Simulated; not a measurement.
Compare A (`C=C/N=C/S`) with its isomer B (`C#CSCN`).

Gas-phase electronic energies from the program, PBE0-D4/def2-TZVP geometries. CBS: MP2 limit from def2 TZ/QZ plus the TZ coupled-cluster correction, frozen cores. DFT in def2-TZVPP. One conformer a species, not always the lowest.

Question: Which isomer does CCSD(T)/CBS put lower? Give the gap. (An estimate is asked.)

Answer: the program gave: A, by 17.3 kcal/mol.

Question: Give E(B) − E(A) in kcal/mol with CCSD/def2-TZVPP, HF/def2-TZVPP, PBE0-D4, PBE-D4, B2PLYP, MP2/def2-TZVPP, CCSD(T)/def2-TZVPP. (Best estimate.)

Answer: The calculation gave: CCSD/def2-TZVPP 18.3, HF/def2-TZVPP 20.7, PBE0-D4 20.0, PBE-D4 20.9, B2PLYP 18.8, MP2/def2-TZVPP 14.8, CCSD(T)/def2-TZVPP 18.5. None reverses the order clearly.

Question: Does the order hold for the free energy at 298.15 K (harmonic terms from PBE0-D4)? (Estimate.)

Answer: The calculation gave: Yes: G(B) − G(A) = +18.4 kcal/mol, for one conformer each.

Largest T1 diagnostic: 0.013.

From r2SCAN to r2SCAN0 (25 % exact exchange), in def2-TZVPP and without D4, E(B) − E(A) moves by −0.9 kcal/mol. In def2-TZVPP, CCSD(T) changes the Hartree–Fock value by −2.3 kcal/mol (the triples alone add +0.2 kcal/mol) and MP2 changes it by −5.9 kcal/mol.

Wall times of runs on species here (10 atoms): PBE-D4/def2-TZVPP single point (2 runs), 1.7 to 3 s each; PBE0-D4/def2-TZVP vibrational analysis (2 runs), 91 s to 2.4 min each. They ran on 4 threads of Arm Neoverse V2 (where recorded). Some hosts were shared with other jobs. The program was a development build.
